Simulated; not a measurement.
**fcc Al**

Method: RPBE (plane waves, PAW).

Run with plane-wave cutoff 500 eV, 20×20×1 k mesh (along the axes of the cell as run), Fermi–Dirac smearing 0.1 eV, scalar-relativistic PAW data made under PBE.

Cell: relaxed at this level.

```
Property                              Value
--------------------------------  ---------
surface energy of the (100) face  0.85 J/m²
work function of the (100) face     4.18 eV
```

Note: the PAW data were made under another functional than the one run.

The slab of 6 atoms is relaxed and unreconstructed.

Cost on a shared machine: roughly 80 core-seconds.
